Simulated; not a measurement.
## What it costs to change the join: bcc Mo (1 1 0) on silicon (0 0 1)

Periodic stacks without vacuum, bcc Mo (1 1 0) on silicon (0 0 1); both interfaces of a cell carry the change. As cut, the substrate ends in Si and Si planes and the film in Mo and Mo planes. All cells share the in-plane lattice within 0.1 %; atoms, period and the film's lateral shift were relaxed first with the CHGNet potential, then at PBE, once from one start each, so registries can end apart. The unchanged cell is such a single relaxation too: if a lower arrangement of it exists, the changes cost more than shown. Left out: 3 cells whose period moved by more than 2.5 % (with added atoms, fell by over 1 % or rose by over 10 %) or whose in-plane lattice differs.

Plane-wave PAW runs of the program, PBE at 420 eV, without spin–orbit coupling or a Hubbard term. The stacks are run without spin polarisation. The cells are models built for this series, cut from the relaxed bulk crystals, not measured interface structures. The Mo film is stretched in the plane by a few per cent to fit the silicon, so the energies hold for a strained film.

```
cell                          atoms gained or lost  period at the end (Å)  total energy (eV)  energy per atom added, swapped in or removed (eV)
----------------------------  --------------------  ---------------------  -----------------  -------------------------------------------------
unchanged                                        –                  26.06        -285937.975                                                  –
2 As added at each interface                 +4 As                  28.12        -305360.479                                              +0.51
2 Bi added at each interface                 +4 Bi                  28.57        -335516.423                                              +1.94
2 C added at each interface                   +4 C                  26.87        -286936.265                                              +1.24
2 La added at each interface                 +4 La                  28.43        -310940.188                                              -0.46
2 Mg added at each interface                 +4 Mg                  27.69        -293630.749                                              +0.61
2 N added at each interface                   +4 N                  27.15        -287472.729                                              +0.32
2 S added at each interface                   +4 S                  27.71        -289546.389                                              -0.05
2 Sb added at each interface                 +4 Sb                  28.36        -311870.670                                              +1.32
2 Se added at each interface                 +4 Se                  28.08        -307812.973                                              +0.33
2 Sn added at each interface                 +4 Sn                  28.53        -310029.142                                              +1.38
2 Te added at each interface                 +4 Te                  28.41        -313852.515                                              +1.32
2 Ti added at each interface                 +4 Ti                  27.62        -295938.133                                                  ?
2 Zn added at each interface                 +4 Zn                  27.11        -299212.590                                              +0.38
```

References, each relaxed at the same level, per atom: As from rhombohedral As, -4856.136 eV; Bi from rhombohedral Bi, -12396.551 eV; C from diamond, -250.808 eV; La from fcc La, -6250.091 eV; Mg from hcp Mg, -1923.802 eV; N from N2 molecule in a box, -384.013 eV; S from S8 molecule in a box, -902.050 eV; Sb from rhombohedral Sb, -6484.489 eV; Se from trigonal Se, -5469.079 eV; Sn from beta tin, -6024.170 eV; Te from trigonal Te, -6979.958 eV; Ti from hcp Ti, -2499.667 eV; Zn from hcp Zn, -3319.032 eV. Gases are single molecules in a box, without zero-point energy.

**Question.** Work out the missing value, for «2 Ti added at each interface», and say where it stands among the rows.

**Answer.** [-295938.133 − (-285937.975) − 4 × (-2499.667)] / 4 = -0.37 eV, number 2 of 13 from the lowest. A positive value means that the change costs energy against the references at 0 K, at PBE.
